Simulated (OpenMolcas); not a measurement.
# A workflow on NaSH (SMILES [Na][SH])

We compute the energy (UHF/def2-TZVPPD), then the energy (CASSCF(2,2)/def2-TZVPPD), then a single-point energy (CASPT2(2,2)/def2-TZVPPD), then a single-point energy, then the energy (SC-NEVPT2(2,2)/def2-TZVPPD) of NaSH. 

Program for the calculation: OpenMolcas 26.06.

### 1 The molecule

The species is NaSH (3 atoms), meant as a singlet with charge 0. SMILES: `[Na][SH]`. The S2–H3 distance was set to 2.017 Å, away from the relaxed value. At this shape a bond of the SMILES string is far longer than usual.

Bond lengths: Na1–S2 2.475 Å. A long bond or contact: S2–H3 2.017 Å.

### 2 The energy at UHF/def2-TZVPPD (run 1)

Contents of step1.inp:

```
&GATEWAY
 BasLib=$CurrDir
 Coord
 3
 angstrom
 Na       1.741607       0.401671       0.987256
 S       -0.329293       1.287671      -0.038844
 H       -0.985700      -0.537400      -0.592500
 Basis=def2-TZVPPD
 Group=NoSym

&SEWARD

&SCF
 UHF
 Scramble=0.25
 PrOrbitals=1 2
```

The basis set def2-TZVPPD is read from a file made from the Basis Set Exchange's data (not shown).

On the command line:

```bash
$ export MOLCAS_MEM=1860
$ pymolcas step1.inp > step1.log
```

Log:

```text
--- Start Module: gateway ---
[...]
--- Stop Module: gateway /rc=_RC_ALL_IS_WELL_ ---
--- Start Module: seward ---
[...]
      Basis functions          103
--- Stop Module: seward /rc=_RC_ALL_IS_WELL_ ---
[...]
--- Start Module: scf ---
[...]
       Convergence after  46 Iterations
[...]
::    Total SCF energy                               -559.9335258791
[...]
      Total spin, S                                     0.3641987487
[...]
      Total electronic charge=   28.000000
      Total            charge=   -0.000000
[...]
      Dipole Moment (debye):
      Origin of the operator (angstrom)=    0.5095    0.8909    0.3727
                   X=  7.7177E+00               Y= -2.8857E+00               Z=  3.8691E+00           Total=  9.1027E+00
      Quadrupole Moment (debye*angstrom):
[...]
--- Stop Module: scf /rc=_RC_ALL_IS_WELL_ ---
[...]
```

It took 26 s on 1 thread of Arm Neoverse V1, shared host; peak memory 0.58 GiB.

### 3 The energy at CASSCF(2,2)/def2-TZVPPD (run 2)

Contents of step2.inp:

```
* HNaS CASSCF

&gateway
 baslib=$CurrDir
 coord
 3
 angstrom
 Na       1.741607       0.401671       0.987256
 S       -0.329293       1.287671      -0.038844
 H       -0.985700      -0.537400      -0.592500
 basis=def2-TZVPPD
 group=NoSym

&seward

&rasscf
 fileorb=$CurrDir/step1.UnaOrb
 spin=1
 nactel=2 0 0
 inactive=13
 ras2=2
 orblisting=NoCore
```

The basis set def2-TZVPPD is read from a file made from the Basis Set Exchange's data (not shown).

On the command line:

```bash
$ export MOLCAS_MEM=1860
$ pymolcas step2.inp > step2.log
```

Log:

```text
--- Start Module: gateway ---
[...]
--- Stop Module: gateway /rc=_RC_ALL_IS_WELL_ ---
--- Start Module: seward ---
[...]
      Basis functions          103
--- Stop Module: seward /rc=_RC_ALL_IS_WELL_ ---
[...]
--- Start Module: rasscf ---
[...]
      Number of active orbitals                  2
[...]
      Spin quantum number                      0.0
[...]
      Active orbitals                            2
[...]
      Number of CSFs                             3
[...]
      Number of root(s) required                 1
[...]
      Convergence after 16 iterations
[...]
      printout of CI-coefficients larger than  0.05 for root  1
      energy=    -559.964138
      conf/sym  11     Coeff  Weight
             1  20   0.96057 0.92270
             3  02  -0.27803 0.07730
      Natural orbitals and occupation numbers for root  1
      sym 1:   1.845403   0.154597
      ************************************************************************************************************************
      *                                                    Final results                                                     *
[...]
::    RASSCF root number  1 Total energy:   -559.96413796
[...]
      Total electronic charge=   28.000000
      Total            charge=   -0.000000
[...]
      Dipole Moment (debye):
      Origin of the operator (angstrom)=    0.5095    0.8909    0.3727
                   X=  7.7263E+00               Y= -2.8813E+00               Z=  3.8743E+00           Total=  9.1108E+00
      Quadrupole Moment (debye*angstrom):
[...]
--- Stop Module: rasscf /rc=_RC_ALL_IS_WELL_ ---
[...]
```

It took 15 s on 1 thread of Arm Neoverse V1, shared host; peak memory 0.58 GiB.

### 4 A single-point energy at CASPT2(2,2)/def2-TZVPPD (run 3)

Contents of step3.input:

```
&GATEWAY
 BasLib=$CurrDir
 Coord
 3
 angstrom
 Na       1.741607       0.401671       0.987256
 S       -0.329293       1.287671      -0.038844
 H       -0.985700      -0.537400      -0.592500
 Basis=def2-TZVPPD
 Group=NoSym

&SEWARD

&RASSCF
 FileOrb=$CurrDir/step2.RasOrb
 Spin=1
 Nactel=2 0 0
 Inactive=13
 Ras2=2
 OrbListing=NoCore

&CASPT2
 IPEA=0.25
 Imaginary=0.1
 Frozen=6
```

The basis set def2-TZVPPD is read from a file made from the Basis Set Exchange's data (not shown).

On the command line:

```bash
$ export MOLCAS_MEM=1860
$ pymolcas step3.input > step3.log
```

Log:

```text
--- Start Module: gateway ---
[...]
--- Stop Module: gateway /rc=_RC_ALL_IS_WELL_ ---
[...]
      Basis functions          103
[...]
--- Start Module: rasscf ---
[...]
      Number of active orbitals                  2
[...]
      Spin quantum number                      0.0
[...]
      Active orbitals                            2
[...]
      Number of CSFs                             3
[...]
      Number of root(s) required                 1
[...]
      Convergence after  4 iterations
[...]
      printout of CI-coefficients larger than  0.05 for root  1
      energy=    -559.964138
      conf/sym  11     Coeff  Weight
             1  20   0.96057 0.92270
             3  02  -0.27803 0.07730
      Natural orbitals and occupation numbers for root  1
      sym 1:   1.845402   0.154598
      ************************************************************************************************************************
      *                                                    Final results                                                     *
[...]
::    RASSCF root number  1 Total energy:   -559.96413796
[...]
      Total electronic charge=   28.000000
      Total            charge=   -0.000000
[...]
      Dipole Moment (debye):
      Origin of the operator (angstrom)=    0.5095    0.8909    0.3727
                   X=  7.7262E+00               Y= -2.8813E+00               Z=  3.8742E+00           Total=  9.1108E+00
      Quadrupole Moment (debye*angstrom):
[...]
--- Stop Module: rasscf /rc=_RC_ALL_IS_WELL_ ---
[...]
--- Start Module: caspt2 ---
[...]
 ###    WARNING: User changed nr of frozen orbitals.                         ###
 ###############################################################################
[...]
      E2 (Variational):          -0.3351420548
      Total energy:            -560.2992800156
[...]
      Reference weight:           0.90803
[...]
::    CASPT2 Root  1     Total energy:   -560.29928002
[...]
--- Stop Module: caspt2 /rc=_RC_ALL_IS_WELL_ ---
[...]
```

It took 11 s on 1 thread of Arm Neoverse V1, shared host; peak memory 0.58 GiB.

### 5 The energy at CASPT2[IPEA 0](2,2)/def2-TZVPPD (run 4)

Contents of step4.input:

```
* HNaS CASPT2

&gateway
 baslib=$CurrDir
 coord
 3
 angstrom
 Na       1.741607       0.401671       0.987256
 S       -0.329293       1.287671      -0.038844
 H       -0.985700      -0.537400      -0.592500
 basis=def2-TZVPPD
 group=NoSym

&seward

&rasscf
 fileorb=$CurrDir/step2.RasOrb
 spin=1
 nactel=2 0 0
 inactive=13
 ras2=2
 orblisting=NoCore

&caspt2
 ipea=0
 imaginary=0.1
 frozen=6
```

The basis set def2-TZVPPD is read from a file made from the Basis Set Exchange's data (not shown).

On the command line:

```bash
$ export MOLCAS_MEM=1860
$ pymolcas step4.input > step4.log
```

Log:

```text
--- Start Module: gateway ---
[...]
--- Stop Module: gateway /rc=_RC_ALL_IS_WELL_ ---
[...]
      Basis functions          103
[...]
--- Start Module: rasscf ---
[...]
      Number of active orbitals                  2
[...]
      Spin quantum number                      0.0
[...]
      Active orbitals                            2
[...]
      Number of CSFs                             3
[...]
      Number of root(s) required                 1
[...]
      Convergence after  4 iterations
[...]
      printout of CI-coefficients larger than  0.05 for root  1
      energy=    -559.964138
      conf/sym  11     Coeff  Weight
             1  20   0.96057 0.92270
             3  02  -0.27803 0.07730
      Natural orbitals and occupation numbers for root  1
      sym 1:   1.845402   0.154598
      ************************************************************************************************************************
      *                                                    Final results                                                     *
[...]
::    RASSCF root number  1 Total energy:   -559.96413796
[...]
      Total electronic charge=   28.000000
      Total            charge=   -0.000000
[...]
      Dipole Moment (debye):
      Origin of the operator (angstrom)=    0.5095    0.8909    0.3727
                   X=  7.7262E+00               Y= -2.8813E+00               Z=  3.8742E+00           Total=  9.1108E+00
      Quadrupole Moment (debye*angstrom):
[...]
--- Stop Module: rasscf /rc=_RC_ALL_IS_WELL_ ---
[...]
--- Start Module: caspt2 ---
[...]
 ###    WARNING: User changed nr of frozen orbitals.                         ###
 ###############################################################################
[...]
      E2 (Variational):          -0.3374388726
      Total energy:            -560.3015768334
[...]
      Reference weight:           0.90554
[...]
::    CASPT2 Root  1     Total energy:   -560.30157683
[...]
--- Stop Module: caspt2 /rc=_RC_ALL_IS_WELL_ ---
[...]
```

Wall time 11 s (1 thread of Arm Neoverse V1, shared host); peak memory 0.58 GiB.

### 6 The energy at SC-NEVPT2(2,2)/def2-TZVPPD (run 5)

Contents of step5.input:

```
&GATEWAY
 BasLib=$CurrDir
 Coord
 3
 angstrom
 Na       1.741607       0.401671       0.987256
 S       -0.329293       1.287671      -0.038844
 H       -0.985700      -0.537400      -0.592500
 Basis=def2-TZVPPD
 Group=NoSym

&SEWARD

&RASSCF
 FileOrb=$CurrDir/step2.RasOrb
 Spin=1
 Nactel=2 0 0
 Inactive=13
 Ras2=2
 OrbListing=NoCore

&CASPT2
 SC-NEVPT2
 Frozen=6
```

The basis set def2-TZVPPD is read from a file made from the Basis Set Exchange's data (not shown).

On the command line:

```bash
$ export MOLCAS_MEM=1860
$ pymolcas step5.input > step5.log
```

Log:

```text
--- Start Module: gateway ---
[...]
--- Stop Module: gateway /rc=_RC_ALL_IS_WELL_ ---
[...]
      Basis functions          103
[...]
--- Start Module: rasscf ---
[...]
      Number of active orbitals                  2
[...]
      Spin quantum number                      0.0
[...]
      Active orbitals                            2
[...]
      Number of CSFs                             3
[...]
      Number of root(s) required                 1
[...]
      Convergence after  4 iterations
[...]
      printout of CI-coefficients larger than  0.05 for root  1
      energy=    -559.964138
      conf/sym  11     Coeff  Weight
             1  20   0.96057 0.92270
             3  02  -0.27803 0.07730
      Natural orbitals and occupation numbers for root  1
      sym 1:   1.845402   0.154598
      ************************************************************************************************************************
      *                                                    Final results                                                     *
[...]
::    RASSCF root number  1 Total energy:   -559.96413796
[...]
      Total electronic charge=   28.000000
      Total            charge=   -0.000000
[...]
      Dipole Moment (debye):
      Origin of the operator (angstrom)=    0.5095    0.8909    0.3727
                   X=  7.7262E+00               Y= -2.8813E+00               Z=  3.8742E+00           Total=  9.1108E+00
      Quadrupole Moment (debye*angstrom):
[...]
--- Stop Module: rasscf /rc=_RC_ALL_IS_WELL_ ---
[...]
--- Start Module: caspt2 ---
[...]
 ###    WARNING: User changed nr of frozen orbitals.                         ###
 ###############################################################################
[...]
      E2 (Variational):          -0.3335411835
[...]
      E2 (Variational):          -0.3334845164
      Total energy:            -560.2976224772
[...]
      Reference weight:           0.90904
[...]
::    SC-NEVPT2 Root  1     Total energy:   -560.29762248
[...]
--- Stop Module: caspt2 /rc=_RC_ALL_IS_WELL_ ---
[...]
```

It took 10 s on 1 thread of Arm Neoverse V1, shared host; peak memory 0.58 GiB.

### 7 What came out

```
                                                              quantity          value
                                  run 1, UHF/def2-TZVPPD: total energy  -559.93353 Eh
                                 run 1, UHF/def2-TZVPPD: dipole moment         9.10 D
                                   run 1, UHF/def2-TZVPPD: HOMO energy       -7.84 eV
                                   run 1, UHF/def2-TZVPPD: LUMO energy       -0.47 eV
                                 run 1, UHF/def2-TZVPPD: HOMO–LUMO gap        7.38 eV
                                          run 1, UHF/def2-TZVPPD: ⟨S²⟩          0.497
                          run 2, CASSCF(2,2)/def2-TZVPPD: total energy  -559.96414 Eh
        run 2, CASSCF(2,2)/def2-TZVPPD: dipole moment (CASSCF density)         9.11 D
                          run 3, CASPT2(2,2)/def2-TZVPPD: total energy  -560.29928 Eh
        run 3, CASPT2(2,2)/def2-TZVPPD: dipole moment (CASSCF density)         9.11 D
                  run 4, CASPT2[IPEA 0](2,2)/def2-TZVPPD: total energy  -560.30158 Eh
run 4, CASPT2[IPEA 0](2,2)/def2-TZVPPD: dipole moment (CASSCF density)         9.11 D
                       run 5, SC-NEVPT2(2,2)/def2-TZVPPD: total energy  -560.29762 Eh
     run 5, SC-NEVPT2(2,2)/def2-TZVPPD: dipole moment (CASSCF density)         9.11 D
```

What this shows: ⟨S²⟩ (run 1, UHF/def2-TZVPPD) is 0.50 where a pure singlet has 0.00: the reference is spin-contaminated. Mulliken charges (run 1, UHF/def2-TZVPPD) run from -0.79 on S2 to +0.81 on Na1; in a basis this large or diffuse they mean little. Mulliken charges (run 4, CASPT2[IPEA 0](2,2)/def2-TZVPPD) of the CASSCF density run from -0.80 on S2 to +0.81 on Na1; in a basis this large or diffuse they mean little. Mulliken charges (run 5, SC-NEVPT2(2,2)/def2-TZVPPD) of the CASSCF density run from -0.80 on S2 to +0.81 on Na1; in a basis this large or diffuse they mean little.
